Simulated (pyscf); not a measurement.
1,1-elimination: `[Cl][GaH2]` -> `[Cl][Ga]` [singlet] + `[H][H]`

Gas phase, singlet surface, charge 0. Bonds broken: Ga2–H3, Ga2–H4. Bonds formed: H3–H4. Optimised with ωB97X-D3(BJ)/def2-SVP in PySCF.

Transition state (Å):

```xyz
4

Cl     0.2724     0.6601     0.8700
Ga    -0.8545    -0.8835    -0.0530
H     -2.1439    -1.3620    -0.7271
H     -2.4578     0.0110    -0.4408
```

One imaginary mode, 1637i cm⁻¹; descent along it reached the two sides named.

```
bond    change  reactant side (Å)  saddle  product side
------  ------  -----------------  ------  ------------
Ga2–H3  breaks              1.555   1.532           3.4
Ga2–H4  breaks              1.555   1.876           3.1
H3–H4    forms                2.8   1.437         0.761
```

Electronic energies relative to the reactant's lowest minimum found (kJ/mol):

| level | barrier | reaction energy | reverse barrier |
|---|---|---|---|
| ωB97X-D3(BJ)/def2-TZVP | 324.5 | +15.5 | 309.0 |
| PBE/def2-TZVP | 269.7 | -5.2 | 275.0 |
| r²SCAN/def2-TZVP | 289.7 | +15.6 | 274.1 |
| B3LYP-D3(BJ)/def2-TZVP | 293.4 | -12.3 | 305.7 |
| PBE0-D3(BJ)/def2-TZVP | 296.9 | +12.1 | 284.8 |
| M06-2X/def2-TZVP | 312.1 | +2.1 | 310.0 |
| ωB97M-D3(BJ)/def2-TZVP | 312.5 | +1.6 | 310.8 |
| HF/def2-TZVP | 372.0 | +14.9 | 357.0 |

With ωB97M-D3(BJ)/def2-TZVP energies and thermal terms (ideal gas, 1 atm, RRHO with modes under 100 cm⁻¹ raised to 100, one conformer, R ln 2 for chiral ones without a mode under 150 cm⁻¹), in kJ/mol:

| T (K) | ΔH‡ | ΔG‡ | ΔH | ΔG |
|---|---|---|---|---|
| 298 | 301.7 | 300.0 | -2.0 | -33.7 |
| 600 | 301.2 | 298.4 | 0.0 | -66.9 |
| 900 | 300.2 | 297.2 | -0.5 | -100.3 |
| 1200 | 298.6 | 296.4 | -2.5 | -133.3 |

The same reactants have a lower exit, to HCl + GaH [singlet] (barrier +243.9 kJ/mol at ωB97M-D3(BJ)/def2-TZVP, against +312.5 kJ/mol here). This is the saddle that the search found; another between the same sides may lie lower. Elements up to Kr have no core potential and no relativistic terms here.
